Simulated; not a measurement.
Species: ClF, net charge 0, singlet state. 
Geometry from a B3LYP-D3(BJ)/def2-TZVP optimisation:
```
F
Cl 1 1.6409
```

Property: vertical triplet-singlet gap (E(triplet) - E(singlet); each state is the SCF solution reached for its spin), in eV. Correlated levels leave the core frozen; radicals and triplets are spin-unrestricted; no spin-orbit term is included. No relativistic terms. CBS(X,Y): correlation extrapolated as X^-3; Hartree-Fock from the larger set. [CCSD(T)-MP2]/basis is that difference in the basis named.

| level | program | vertical triplet-singlet gap (eV) | minus last row |
|---|---|---|---|
| HF/aug-cc-pV(Q+d)Z | unnamed code | 2.75 | -0.50 |
| BHLYP/def2-TZVPD | unnamed code | 3.00 | -0.25 |
| MP2/def2-TZVPPD | unnamed code | 3.31 | 0.06 |
| MP2/CBS(aug-cc-pV(T+d)Z,aug-cc-pV(Q+d)Z) | unnamed code | 3.36 | 0.11 |
| SCS-MP2/aug-cc-pV(T+d)Z | unnamed code | 3.49 | 0.24 |
| CCSD/def2-QZVPPD | unnamed code | 3.23 | -0.02 |
| CCSD(T)/aug-cc-pV(D+d)Z | unnamed code | 3.18 | -0.07 |
| CCSD(T)/aug-cc-pV(Q+d)Z | unnamed code | 3.23 | -0.02 |
| RI-MP2/CBS(aug-cc-pV(T+d)Z,aug-cc-pV(Q+d)Z)+[CCSD(T)-MP2]/aug-cc-pV(T+d)Z | unnamed code | 3.26 | 0.01 |
| CCSD(T)/CBS(aug-cc-pV(T+d)Z,aug-cc-pV(Q+d)Z) | unnamed code | 3.25 | 0.00 |
